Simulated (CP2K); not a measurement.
**revPBE-D3(BJ)/TZV2P-MOLOPT-PBE-GTH (core potential) run of C3H4F2 (SMILES F/C=C\CF)**

What is the energy change on altering one bond length of C3H4F2 at revPBE-D3(BJ)/TZV2P-MOLOPT-PBE-GTH (core potential)? 

The calculation is run with CP2K 2026.2.

## Step 1: The molecule

The species is C3H4F2 (9 atoms), meant as a singlet with charge 0. SMILES: `F/C=C\CF`. Geometry: relaxed at PBE0-D4/def2-TZVP. This is one conformer, not always the lowest.

Bond lengths: F1–C2 1.336 Å, C2–C3 1.320 Å, C3–C4 1.485 Å, C4–F5 1.387 Å, C2–H6 1.084 Å, C3–H7 1.084 Å, C4–H8 1.095 Å, C4–H9 1.091 Å. Some angles: F1–C2–C3 122.6°, C2–C3–C4 124.9°, C3–C4–F5 109.9°, F1–C2–H6 112.2°, C3–C2–H6 125.2°, C2–C3–H7 117.2°, C4–C3–H7 117.9°, C3–C4–H8 111.0°, C3–C4–H9 111.5°, F5–C4–H8 107.0°.

## Step 2: The energy at revPBE-D3(BJ)/TZV2P-MOLOPT-PBE-GTH (core potential)

Contents of gas.inp:

```
&global
    project_name gas
    run_type ENERGY
    print_level MEDIUM
&end global
&force_eval
    method Quickstep
    &dft
        basis_set_file_name BASIS_MOLOPT_UZH
        potential_file_name POTENTIAL_UZH
        &qs
            method GPW
            eps_default 1.0E-10
        &end qs
        &mgrid
            cutoff 400
            rel_cutoff 50
            ngrids 4
        &end mgrid
        &poisson
            periodic NONE
            poisson_solver MULTIPOLE
        &end poisson
        &scf
            scf_guess ATOMIC
            eps_scf 1.0E-06
            max_scf 100
            added_mos 10
            &diagonalization
                algorithm STANDARD
            &end diagonalization
            &mixing
                method PULAY_MIXING
                alpha 0.3
                nbuffer 4
            &end mixing
        &end scf
        &xc
            &xc_functional
                &pbe
                    parametrization REVPBE
                &end pbe
            &end xc_functional
            &vdw_potential
                potential_type PAIR_POTENTIAL
                &pair_potential
                    type DFTD3(BJ)
                    parameter_file_name dftd3.dat
                    reference_functional revPBE
                    r_cutoff 15
                &end pair_potential
            &end vdw_potential
        &end xc
        &print
            &moments
                periodic F
                reference COM
                max_moment 1
            &end moments
            &mo ON
                energies T
                occupation_numbers T
                ndigits 6
                &each
                    qs_scf 0
                &end each
                add_last NUMERIC
            &end mo
            &hirshfeld OFF
            &end hirshfeld
        &end print
    &end dft
    &subsys
        &cell
            abc 10.4 8.9 10.9
            periodic NONE
        &end cell
        &coord
            F     -1.771300     0.696200    -0.764200
            C     -0.756800    -0.083800    -1.148800
            C      0.269900    -0.355400    -0.364300
            C      0.439500     0.155200     1.019400
            F      1.656600     0.811400     1.133700
            H     -0.888900    -0.458700    -2.156900
            H      1.042400    -1.001300    -0.765600
            H      0.449800    -0.666700     1.742700
            H     -0.352600     0.856800     1.286900
        &end coord
        &topology
            &center_coordinates
            &end center_coordinates
        &end topology
        &kind F
            basis_set TZV2P-MOLOPT-PBE-GTH-q7
            potential GTH-PBE-q7
        &end kind
        &kind C
            basis_set TZV2P-MOLOPT-PBE-GTH-q4
            potential GTH-PBE-q4
        &end kind
        &kind H
            basis_set TZV2P-MOLOPT-PBE-GTH-q1
            potential GTH-PBE-q1
        &end kind
    &end subsys
&end force_eval
```

On the command line:

```bash
$ OMP_NUM_THREADS=1 cp2k.psmp -i gas.inp -o gas.out
```

The log of the run:

```text
CP2K| version string:                                       CP2K version 2026.2
[...]
 GLOBAL| Method name                                                        CP2K
[...]
 GLOBAL| Run type                                                         ENERGY
[...]
 DFT| Spin restricted Kohn-Sham (RKS) calculation                            RKS
 DFT| Multiplicity                                                             1
[...]
 DFT| Charge                                                                   0
[...]
 FUNCTIONAL| PBE:
[...]
 QS| Method:                                                                 GPW
[...]
 QS| Density cutoff [a.u.]:                                                200.0
[...]
 QS| Relative density cutoff [a.u.]:                                        25.0
[...]
                             - Atoms:                                          9
[...]
                             - Spherical basis functions:                    201
[...]
 Number of electrons:                                                         30
[...]
     1 NoMix/Diag. 0.30E+00    1.0     0.73365114       -67.7036816714 -6.77E+01
[...]
    30 Pulay/Diag. 0.30E+00    1.2     0.00000097       -67.9837679360 -4.10E-06
  *** SCF run converged in    30 steps ***
[...]
  Overlap energy of the core charge distribution:               0.00000258403472
  Self energy of the core charge distribution:               -174.32692102338521
  Core Hamiltonian energy:                                     50.90690864245868
  Hartree energy:                                              71.52149309689099
  Exchange-correlation energy:                                -16.07153824531963
  Dispersion energy:                                           -0.01371299065162
  Total energy:                                               -67.98376793597207
[...]
                     Mulliken Population Analysis
 #  Atom  Element  Kind  Atomic population                           Net charge
       1     F        1          7.275808                             -0.275808
       2     C        2          3.770087                              0.229913
       3     C        2          3.838580                              0.161420
       4     C        2          3.675296                              0.324704
       5     F        1          7.303222                             -0.303222
       6     H        3          1.009454                             -0.009454
       7     H        3          1.083415                             -0.083415
       8     H        3          1.018828                             -0.018828
       9     H        3          1.025311                             -0.025311
 # Total charge                             30.000000                 -0.000000
[...]
  Dipole moment [Debye]
    X= -0.6807681E+00 Y= -0.1557522E+01 Z= -0.6802302E+00  Total=      1.8308562
 ENERGY| Total FORCE_EVAL ( QS ) energy [hartree]            -67.983767935972068
[...]
```

Run time: 36 s. Hardware: 1 thread of Arm Neoverse V2, shared host; peak memory 1.1 GiB.

## Step 3: The distorted shape

Contents of run.inp:

```
&FORCE_EVAL
  METHOD QUICKSTEP
  &DFT
    BASIS_SET_FILE_NAME BASIS_MOLOPT_UZH
    POTENTIAL_FILE_NAME POTENTIAL_UZH
    CHARGE 0
    MULTIPLICITY 1
    &QS
      METHOD GPW
      EPS_DEFAULT 1.0E-10
    &END
    &MGRID
      CUTOFF 400
      REL_CUTOFF 50
      NGRIDS 4
    &END
    &POISSON
      PERIODIC NONE
      POISSON_SOLVER MULTIPOLE
    &END
    &SCF
      SCF_GUESS ATOMIC
      EPS_SCF 1.0E-06
      MAX_SCF 50
      &OT ON
        MINIMIZER DIIS
        PRECONDITIONER FULL_SINGLE_INVERSE
      &END
      &OUTER_SCF
        EPS_SCF 1.0E-06
        MAX_SCF 10
      &END
    &END
    &XC
      &XC_FUNCTIONAL
        &PBE
          PARAMETRIZATION REVPBE
        &END
      &END
      &VDW_POTENTIAL
        POTENTIAL_TYPE PAIR_POTENTIAL
        &PAIR_POTENTIAL
          TYPE DFTD3(BJ)
          PARAMETER_FILE_NAME dftd3.dat
          REFERENCE_FUNCTIONAL revPBE
          R_CUTOFF 15
        &END
      &END
    &END
    &PRINT
      &MOMENTS
        PERIODIC F
        REFERENCE COM
        MAX_MOMENT 1
      &END
      &MO_CUBES
        NLUMO 1
        NHOMO -1
        WRITE_CUBE F
      &END
      &HIRSHFELD OFF
      &END
    &END
  &END
  &SUBSYS
    &CELL
      ABC [angstrom] 11.2 9.3 10.9
      PERIODIC NONE
    &END
    &COORD
      F     -2.582881     1.320185    -0.456527
      C     -0.756800    -0.083800    -1.148800
      C      0.269900    -0.355400    -0.364300
      C      0.439500     0.155200     1.019400
      F      1.656600     0.811400     1.133700
      H     -0.888900    -0.458700    -2.156900
      H      1.042400    -1.001300    -0.765600
      H      0.449800    -0.666700     1.742700
      H     -0.352600     0.856800     1.286900
    &END
    &TOPOLOGY
      &CENTER_COORDINATES
      &END
    &END
    &KIND F
      BASIS_SET TZV2P-MOLOPT-PBE-GTH-q7
      POTENTIAL GTH-PBE-q7
    &END
    &KIND C
      BASIS_SET TZV2P-MOLOPT-PBE-GTH-q4
      POTENTIAL GTH-PBE-q4
    &END
    &KIND H
      BASIS_SET TZV2P-MOLOPT-PBE-GTH-q1
      POTENTIAL GTH-PBE-q1
    &END
  &END
&END

&GLOBAL
  PROJECT run
  RUN_TYPE ENERGY
  PRINT_LEVEL MEDIUM
&END
```

On the command line:

```bash
$ OMP_NUM_THREADS=1 cp2k.psmp -i run.inp -o run.out
```

The log of the run, cut to the lines that bear on the results:

```text
CP2K| version string:                                       CP2K version 2026.2
[...]
 GLOBAL| Method name                                                        CP2K
[...]
 GLOBAL| Run type                                                         ENERGY
[...]
 DFT| Spin restricted Kohn-Sham (RKS) calculation                            RKS
 DFT| Multiplicity                                                             1
[...]
 DFT| Charge                                                                   0
[...]
 FUNCTIONAL| PBE:
[...]
 QS| Method:                                                                 GPW
[...]
 QS| Density cutoff [a.u.]:                                                200.0
[...]
 QS| Relative density cutoff [a.u.]:                                        25.0
[...]
                             - Atoms:                                          9
[...]
                             - Spherical basis functions:                    201
[...]
 Number of electrons:                                                         30
[...]
     1 OT DIIS     0.80E-01    1.3     0.10896014       -64.6767013079 -6.47E+01
[...]
    48 OT DIIS     0.80E-01    1.3     0.00000086       -67.8457356797 -1.52E-09
  *** SCF run converged in    48 steps ***
[...]
  Overlap energy of the core charge distribution:               0.00000258069034
  Self energy of the core charge distribution:               -174.32692102338521
  Core Hamiltonian energy:                                     50.30057469793522
  Hartree energy:                                              72.05030778684255
  Exchange-correlation energy:                                -15.85638334743621
  Dispersion energy:                                           -0.01331637431321
  Total energy:                                               -67.84573567966652
[...]
                     Mulliken Population Analysis
 #  Atom  Element  Kind  Atomic population                           Net charge
       1     F        1          7.406028                             -0.406028
       2     C        2          3.856576                              0.143424
       3     C        2          3.850707                              0.149293
[...]
  Dipole moment [Debye]
    X=  0.3051796E+01 Y= -0.3825722E+01 Z= -0.7839530E+00  Total=      4.9562271
[...]
 HOMO - LUMO gap [eV] :    1.366572
 ENERGY| Total FORCE_EVAL ( QS ) energy [hartree]            -67.845735679666518
[...]
```

Run time: 66 s. Hardware: 1 thread of Arm Neoverse V2, shared host; peak memory 0.89 GiB.

## Step 4: Outcome

At revPBE-D3(BJ)/TZV2P-MOLOPT-PBE-GTH (core potential):

```
                                                         quantity          value
                                        first shape: total energy   -67.98377 Eh
                                       first shape: dipole moment         1.83 D
                                         first shape: HOMO energy       -6.57 eV
                                         first shape: LUMO energy       -1.11 eV
                                       first shape: HOMO–LUMO gap        5.46 eV
                                   first shape: dispersion energy  -36.00 kJ/mol
                                    distorted shape: total energy   -67.84574 Eh
                                   distorted shape: dipole moment         4.96 D
                                     distorted shape: HOMO energy       -7.07 eV
                                     distorted shape: LUMO energy       -5.70 eV
                                   distorted shape: HOMO–LUMO gap        1.37 eV
                               distorted shape: dispersion energy  -34.96 kJ/mol
energy change with the F1–C2 bond stretched from 1.336 to 2.405 Å       3.756 eV
```

**Reading.** One bond (distorted shape) is far stretched, which a spin-restricted single reference describes badly; a broken-symmetry solution may lie lower. With the F1–C2 bond stretched from 1.336 to 2.405 Å the energy rises by 3.76 eV (87 kcal/mol). The first shape isn't relaxed at this level, so the change isn't measured from a minimum. A restricted reference can't describe the breaking bond well at this length.
